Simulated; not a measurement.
Ideal-gas functions of AlBFH3, SMILES `F[BH][AlH2]` at 298.15 K and 1 bar, from a frequency run at PBE0-D4/def2-TZVP.

Molar mass 59.82 g/mol, point group Cs (symmetry number 1), electronic degeneracy 1, moments of inertia 12.48, 123.878, 128.84 u Å². Harmonic wavenumbers (cm⁻¹, unscaled): 109, 201, 333, 479, 601, 765, 777, 1114, 1277, 1900, 1906, 2512.

Use S(trans) = R[1.5 ln M + 2.5 ln T − 1.1517]; rotational temperatures θ = 24.2544 K / I; S(rot) = R[ln(√π/σ · √(T³/θAθBθC)) + 1.5]; for each mode x = 1.438777 ν̃/T, S = R[x/(eˣ − 1) − ln(1 − e⁻ˣ)] and H = RT x/(eˣ − 1); 1 cm⁻¹ = 0.0119627 kJ/mol; R = 8.31446 J/(mol·K).

Task: By hand: the entropy, in J/(mol·K).

Result: Translation 159.9. Rotation: θ = 1.9435, 0.1958, 0.1883 K, giving 99.2. Vibration, mode by mode: 13.75, 8.89, 5.21, 2.98, 1.87, 0.99, 0.95, 0.25, 0.13, 0.01, 0.01, 0.00, in all 35.0. Electronic 0.0. Sum 294.1 J/(mol·K).

Task: By hand: H − E and G − E in kJ/mol, counted from the electronic energy.

Result: Zero-point energy ½ × 11974 × 0.0119627 = 71.6; thermal vibration 6.0; translation, rotation and pV give 4 RT = 9.9. H − E = 87.5 kJ/mol, and G − E = 87.5 − 298.15 × 294.1/1000 = -0.2 kJ/mol.

Vibration gives 12 % of the entropy, 13.8 J/(mol·K) of it from the mode under 150 cm⁻¹: soft modes count most, and the harmonic formula is weakest for them.

Wall times of runs on this molecule (6 atoms): PBE0-D4/def2-TZVP relaxation, 8.5 s; PBE0-D4/def2-TZVP vibrational analysis, 33 s. They ran on 2 threads of Arm Neoverse V1. The hosts were shared, and the program was a development build.
